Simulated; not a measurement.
**Worked example: correlation energy of CO, singlet**

Geometry: a point of a stretch scan, not a stationary point.

```xyz
2

O     0.0000    0.0000    0.0000
C     0.0000    0.0000    1.5610
```

Basis 6-31G. Correlated methods freeze the noble-gas cores, which leaves 10 electrons in 16 orbitals. R marks a restricted (for open shells ROHF) determinant.

Full CI is exact within this basis and frozen core; it isn't the basis-set limit.

Runs differ by some tens of microhartree through their thresholds, so steps under 0.03 kcal/mol mean nothing.

```csv
level,total energy (hartree)
RHF,-112.477193
RMP2,-112.762561
RCCSD*,-112.742194
RCCSD(T)*,-112.768454
RCCSDT,-112.769250
RCCSDT(Q),-112.773445
RCCSDTQ,-112.771622
full CI,-112.771383
```

Problem. What is the correlation energy at full CI, and what share of it do RMP2 and RCCSD(T) recover?

Solution. E(corr) = -112.771383 − (-112.477193) = -0.294190 hartree = -8.005 eV. RMP2: -0.285368 / -0.294190 = 97.00 %. RCCSD(T): -0.291261 / -0.294190 = 99.00 %.

Problem. By how many kcal/mol does RCCSD(T) miss full CI (1 hartree = 627.509 kcal/mol), and which steps make up the rest?

Solution. -112.768454 − (-112.771383) = 0.002929 hartree = 1.84 kcal/mol. Steps: RCCSDT − RCCSD(T) = -0.50, RCCSDT(Q) − RCCSDT = -2.63, RCCSDTQ − RCCSDT(Q) = 1.14, full CI − RCCSDTQ = 0.15 kcal/mol. Differences between like states or geometries often cancel part of this.

An asterisk marks runs whose energy the program itself flagged as in doubt.

Time and hardware: 26 timed runs behind this (inputs of 2 atoms) needed 0.12 to 40 s of wall time each (median 0.72 s), on one thread of Arm Neoverse V2. Of these: CCSD(T)/6-31G (2 runs), 0.24 to 1.2 s each; CCSDT(Q)/6-31G (2 runs), 0.54 to 3.8 s each; CCSDTQ/6-31G (2 runs), 4.9 to 40 s each. This isn't a like-for-like benchmark. The hosts were shared with other jobs. The program was a development build.
